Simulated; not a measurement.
A set of molecular crystals of borazine (B₃N₃H₆), compared by their volume per atom. The cells printed are those relaxed with PBE+D3(BJ).

Cell A: BH2N (P-1), 24 atoms in the cell; this is a structure built by hand that this text hasn't matched to a measured one, k-point mesh 6×6×5 on the run's own vectors.
```xyz
24
Lattice="6.5519 -0.0421 -0.1930 -2.0593 6.2123 -0.2249 -2.1583 -2.9223 6.0612" Properties=species:S:1:pos:R:3 pbc="T T T"
N      2.8346    -1.8276     5.1470
H      3.6676    -1.5455     5.6541
B      1.6927    -0.9673     5.1689
H      1.7100     0.0742     5.7678
N      0.5319    -1.3915     4.4498
H     -0.2880    -0.7931     4.4490
B     -1.5773     3.5848     3.5079
H     -2.5637     3.2503     2.9090
N     -0.4102     2.7590     3.5325
H     -0.4245     1.8788     3.0269
B      0.7806     3.1352     4.2280
H      1.7510     2.4260     4.2296
N     -0.5003     5.0755     0.4964
H     -1.3333     4.7934    -0.0107
B      0.6417     4.2152     0.4745
H      0.6243     3.1737    -0.1244
N      1.8024     4.6394     1.1935
H      2.6224     4.0410     1.1944
B      3.9116    -0.3369     2.1355
H      4.8981    -0.0024     2.7344
N      2.7445     0.4889     2.1109
H      2.7588     1.3691     2.6165
B      1.5538     0.1127     1.4154
H      0.5833     0.8219     1.4138
```

Cell B: BH2N (P2₁/c), 48 atoms in the cell; this is a structure built by hand that this text hasn't matched to a measured one, k-point mesh 3×6×5 on the run's own vectors.
```xyz
48
Lattice="11.1691 0.0000 -0.4583 0.0000 5.8383 0.0000 -2.4090 0.0000 7.3917" Properties=species:S:1:pos:R:3 pbc="T T T"
N      7.2675     4.1437     4.2279
H      7.3817     4.9281     4.8626
B      6.1301     4.1311     3.3557
H      5.3425     5.0342     3.3452
N      5.9728     2.9946     2.5041
H      5.1771     2.9692     1.8736
B      6.8923     1.9025     2.4835
H      6.7468     0.9682     1.7479
N      8.0159     1.9820     3.3707
H      8.6751     1.2104     3.3897
B      8.2111     3.0728     4.2768
H      9.1312     3.0804     5.0502
N      1.4926     1.6946     2.7055
H      1.3784     0.9102     2.0707
B      2.6300     1.7072     3.5777
H      3.4176     0.8041     3.5881
N      2.7873     2.8437     4.4292
H      3.5830     2.8691     5.0598
B      1.8678     3.9358     4.4498
H      2.0133     4.8702     5.1854
N      0.7442     3.8563     3.5626
H      0.0850     4.6279     3.5437
B      0.5490     2.7656     2.6566
H     -0.3711     2.7579     1.8832
N      0.2881     1.2246     6.4013
H      0.1739     2.0089     5.7666
B      1.4255     1.2119     7.2735
H      2.2131     2.1151     7.2840
N      3.9918     5.9138     0.7334
H      4.7875     5.8884     1.3640
B      3.0723     4.8217     0.7540
H      3.2178     3.8873     1.4896
N     -0.4603     4.9012     7.2584
H     -1.1195     4.1296     7.2395
B     -0.6555     0.1536     6.3524
H     -1.5756     0.1613     5.5790
N      8.4720     4.6138     0.5320
H      8.5862     3.8294     1.1668
B      7.3346     4.6264    -0.3401
H      6.5470     3.7233    -0.3506
N      4.7683    -0.0754     6.1999
H      3.9726    -0.0501     5.5694
B      5.6878     1.0166     6.1794
H      5.5423     1.9510     5.4437
N      9.2204     0.9372    -0.3251
H      9.8796     1.7087    -0.3062
B      9.4156     5.6847     0.5810
H     10.3357     5.6771     1.3543
```

Cell C: BH2N (P2₁2₁2₁), 48 atoms in the cell; this is a structure built by hand that this text hasn't matched to a measured one, k-point mesh 3×9×3 on the run's own vectors.
```yaml
crystal:
  lattice:
    - [11.84116, 0.00000, 0.00000]
    - [0.00000, 3.76366, 0.00000]
    - [0.00000, 0.00000, 10.83631]
  atoms:
    - { symbol: N, position: [0.69136, 0.26963, 0.47785] }
    - { symbol: H, position: [0.76346, 0.39163, 0.44979] }
    - { symbol: B, position: [0.67569, 0.20520, 0.60665] }
    - { symbol: H, position: [0.74610, 0.28419, 0.68137] }
    - { symbol: N, position: [0.57174, 0.03888, 0.64301] }
    - { symbol: H, position: [0.55987, 0.98167, 0.73370] }
    - { symbol: B, position: [0.48627, 0.94025, 0.55630] }
    - { symbol: H, position: [0.40038, 0.79745, 0.58957] }
    - { symbol: N, position: [0.50599, 0.01876, 0.42933] }
    - { symbol: H, position: [0.44664, 0.95077, 0.36584] }
    - { symbol: B, position: [0.60820, 0.18182, 0.38727] }
    - { symbol: H, position: [0.62448, 0.23881, 0.27975] }
    - { symbol: N, position: [0.80864, 0.73037, 0.97785] }
    - { symbol: H, position: [0.73654, 0.60837, 0.94979] }
    - { symbol: B, position: [0.82431, 0.79480, 0.10665] }
    - { symbol: H, position: [0.75390, 0.71581, 0.18137] }
    - { symbol: N, position: [0.92826, 0.96112, 0.14301] }
    - { symbol: H, position: [0.94013, 0.01833, 0.23370] }
    - { symbol: B, position: [0.01373, 0.05975, 0.05630] }
    - { symbol: H, position: [0.09962, 0.20255, 0.08957] }
    - { symbol: N, position: [0.99401, 0.98124, 0.92933] }
    - { symbol: H, position: [0.05336, 0.04923, 0.86584] }
    - { symbol: B, position: [0.89180, 0.81818, 0.88727] }
    - { symbol: H, position: [0.87552, 0.76119, 0.77975] }
    - { symbol: N, position: [0.19136, 0.23037, 0.52215] }
    - { symbol: H, position: [0.26346, 0.10837, 0.55021] }
    - { symbol: B, position: [0.17569, 0.29480, 0.39335] }
    - { symbol: H, position: [0.24610, 0.21581, 0.31863] }
    - { symbol: N, position: [0.07174, 0.46112, 0.35699] }
    - { symbol: H, position: [0.05987, 0.51833, 0.26630] }
    - { symbol: B, position: [0.98627, 0.55975, 0.44370] }
    - { symbol: H, position: [0.90038, 0.70255, 0.41043] }
    - { symbol: N, position: [0.00599, 0.48124, 0.57067] }
    - { symbol: H, position: [0.94664, 0.54923, 0.63416] }
    - { symbol: B, position: [0.10820, 0.31818, 0.61273] }
    - { symbol: H, position: [0.12448, 0.26119, 0.72025] }
    - { symbol: N, position: [0.30864, 0.76963, 0.02215] }
    - { symbol: H, position: [0.23654, 0.89163, 0.05021] }
    - { symbol: B, position: [0.32431, 0.70520, 0.89335] }
    - { symbol: H, position: [0.25390, 0.78419, 0.81863] }
    - { symbol: N, position: [0.42826, 0.53888, 0.85699] }
    - { symbol: H, position: [0.44013, 0.48167, 0.76630] }
    - { symbol: B, position: [0.51373, 0.44025, 0.94370] }
    - { symbol: H, position: [0.59962, 0.29745, 0.91043] }
    - { symbol: N, position: [0.49401, 0.51876, 0.07067] }
    - { symbol: H, position: [0.55336, 0.45077, 0.13416] }
    - { symbol: B, position: [0.39180, 0.68182, 0.11273] }
    - { symbol: H, position: [0.37552, 0.73881, 0.22025] }
```

Cell D: BH2N (Pbcn), 48 atoms in the cell; this is a structure built by hand that this text hasn't matched to a measured one, k-point mesh 4×4×5 on the run's own vectors.
```yaml
crystal:
  lattice:
    - [7.75119, 0.00000, 0.00000]
    - [0.00000, 9.27879, 0.00000]
    - [0.00000, 0.00000, 6.69007]
  atoms:
    - { symbol: N, position: [0.25000, 0.35975, 0.83307] }
    - { symbol: H, position: [0.25000, 0.25032, 0.83307] }
    - { symbol: B, position: [0.39072, 0.43345, 0.73930] }
    - { symbol: H, position: [0.50957, 0.36890, 0.66745] }
    - { symbol: N, position: [0.38438, 0.58747, 0.73732] }
    - { symbol: H, position: [0.48320, 0.64231, 0.67287] }
    - { symbol: B, position: [0.25000, 0.66754, 0.83308] }
    - { symbol: H, position: [0.25000, 0.79702, 0.83308] }
    - { symbol: N, position: [0.11562, 0.58747, 0.92883] }
    - { symbol: H, position: [0.01681, 0.64231, 0.99329] }
    - { symbol: B, position: [0.10928, 0.43345, 0.92685] }
    - { symbol: H, position: [0.99043, 0.36890, 0.99870] }
    - { symbol: N, position: [0.75000, 0.64025, 0.33307] }
    - { symbol: H, position: [0.75000, 0.74968, 0.33307] }
    - { symbol: B, position: [0.60928, 0.56655, 0.23930] }
    - { symbol: H, position: [0.49043, 0.63110, 0.16745] }
    - { symbol: N, position: [0.61562, 0.41253, 0.23732] }
    - { symbol: H, position: [0.51680, 0.35769, 0.17287] }
    - { symbol: B, position: [0.75000, 0.33246, 0.33308] }
    - { symbol: H, position: [0.75000, 0.20298, 0.33308] }
    - { symbol: N, position: [0.88438, 0.41253, 0.42883] }
    - { symbol: H, position: [0.98319, 0.35769, 0.49329] }
    - { symbol: B, position: [0.89072, 0.56655, 0.42685] }
    - { symbol: H, position: [0.00957, 0.63110, 0.49870] }
    - { symbol: N, position: [0.25000, 0.85975, 0.33307] }
    - { symbol: H, position: [0.25000, 0.75032, 0.33307] }
    - { symbol: B, position: [0.10928, 0.93345, 0.23930] }
    - { symbol: H, position: [0.99043, 0.86890, 0.16745] }
    - { symbol: N, position: [0.11562, 0.08747, 0.23732] }
    - { symbol: H, position: [0.01680, 0.14231, 0.17287] }
    - { symbol: B, position: [0.25000, 0.16754, 0.33308] }
    - { symbol: H, position: [0.25000, 0.29702, 0.33308] }
    - { symbol: N, position: [0.38438, 0.08747, 0.42883] }
    - { symbol: H, position: [0.48319, 0.14231, 0.49329] }
    - { symbol: B, position: [0.39072, 0.93345, 0.42685] }
    - { symbol: H, position: [0.50957, 0.86890, 0.49870] }
    - { symbol: N, position: [0.75000, 0.14025, 0.83307] }
    - { symbol: H, position: [0.75000, 0.24968, 0.83307] }
    - { symbol: B, position: [0.89072, 0.06655, 0.73930] }
    - { symbol: H, position: [0.00957, 0.13110, 0.66745] }
    - { symbol: N, position: [0.88438, 0.91253, 0.73732] }
    - { symbol: H, position: [0.98320, 0.85769, 0.67287] }
    - { symbol: B, position: [0.75000, 0.83246, 0.83308] }
    - { symbol: H, position: [0.75000, 0.70298, 0.83308] }
    - { symbol: N, position: [0.61562, 0.91253, 0.92883] }
    - { symbol: H, position: [0.51681, 0.85769, 0.99329] }
    - { symbol: B, position: [0.60928, 0.06655, 0.92685] }
    - { symbol: H, position: [0.49043, 0.13110, 0.99870] }
```

Plane-wave PAW calculations with the program, its default PAW set. Each column's cells are at rest at that level. Cells are local rest points, mostly with their start's symmetry. Larger cells are relaxed from a start prepared with the learned potential CHGNet, on a coarser mesh till forces fall under 0.03 eV/Å, which some starts already meet. The meshes named are those of the closing points.

Values (Å³):

```csv
cell,PBE+D3(BJ),r2SCAN+D4 (own geometry)
A,9.92,9.56
B,9.91,9.63
C,10.06,9.83
D,10.02,9.72
```

With PBE+D3(BJ) A and B lie below C and D, but A and B are too close to rank, as soft molecular crystals relaxed to this force threshold leave such small differences open. With r2SCAN+D4 (own geometry) the value is lowest for A and highest for C.
